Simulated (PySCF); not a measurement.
Consider cis-2,3,4-hexatriene, `CC=C=C=CC` (C6H8). Non-hydrogen atoms are numbered in `[CH3:1][CH:2]=[C:3]=[C:4]=[CH:5][CH3:6]`.

Energies: M06-2X/def2-TZVP (PySCF, density fitting, integration grid level 3) on PBE0-D3(BJ)/def2-SVP structures. Zero-point and thermal terms (298.15 K, 1 bar) come from unscaled GFN2-xTB harmonic frequencies, with soft modes damped to free rotors in the entropy. These were taken at the GFN2-xTB minima.

Task: Rank these of its sites by proton affinity, highest first.
A. C2 (alkene carbon)
B. C3 (alkene carbon)

Result: B (877 kJ/mol), A (829 kJ/mol).

Task: For C3 (alkene carbon), what are ΔE (electronic) and ΔG(298 K) of removing the proton again?

Result: ΔE = 896 and ΔG = 847 kJ/mol, beside ΔH = 877 kJ/mol. The protonated species is `CC=C=C[CH+]C`.

Task: Of those listed, which site of protonation is favoured in benzonitrile (IEF-PCM), and by how much?

Result: C3 (alkene carbon), by 46 kJ/mol over C2 (alkene carbon); the gas phase favours the same one.

Timing: a run of the PySCF calculation behind this (14 atoms in its input) took 2.9 min on one thread of Intel Xeon 6975P-C, with a peak memory of 0.85 GiB. The host was shared with other jobs.
